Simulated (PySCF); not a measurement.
Computed properties of CH2, SMILES [CH2]

CH2, SMILES [CH2] (connectivity only; charge and spin as stated), neutral, multiplicity 1. This is the closed-shell singlet, an excited state of methylene, whose ground state is a triplet; all values below are for the singlet. The structure is a stationary point at B3LYP-D3(BJ)/def2-TZVPD. The isomer is the one that the SMILES or the coordinates give; other isomers of the formula were not compared. Other conformers were not sampled. All values are computed for the isolated molecule unless a solvent is named; none is compared with measurement here.

**Structure.** The optimised structure has C2v symmetry. All 3 harmonic modes at B3LYP-D3(BJ)/def2-TZVPD (PySCF) are real, so it is a minimum.

**Vibrations.** The strongest infrared lines (harmonic, unscaled, degenerate partners summed) lie at 2911 cm⁻¹ (77 km/mol, H 95 %), 2976 cm⁻¹ (68 km/mol, H 91 %, C 9 %), 1403 cm⁻¹ (2 km/mol, H 91 %, C 9 %). The softest mode is at 1403 cm⁻¹ and the zero-point energy is 10.4 kcal/mol.

**Electronic structure.** r2SCAN/def2-TZVPD (PySCF) places the frontier levels at -6.22 and -4.51 eV, a gap of 1.71 eV, and gives a dipole moment of 1.78 D and a mean polarisability of 16.7 bohr³. PBE/def2-TZVPD (PySCF) at the same geometry gives -5.95 and -5.02 eV, so its gap is 0.78 eV narrower. An orbital gap is neither the optical nor the fundamental gap.

**Excitations.** TDA-B3LYP/def2-TZVPD (PySCF) has S1 at 1.72 eV (721 nm, f = 0.007, weak); the most intense of the 10 singlets computed lies at 10.50 eV (f = 0.22). TDA-PBE/def2-TZVPD (PySCF) puts S1 at 1.71 eV.

**NMR.** GIAO shifts at B3LYP/pcSseg-2 (PySCF) (non-relativistic, atoms alike by connectivity averaged): ¹³C at 1434.2 ppm against TMS; ¹H at 60.5 ppm against TMS.

**Solvation.** SMD-B3LYP/def2-SVP (PySCF) gives -1.2 kcal/mol in water, -1.0 kcal/mol in 1-octanol, -1.9 kcal/mol in ethanol (1 M in both phases, gas-phase geometry); of these solvents ethanol holds the molecule best.
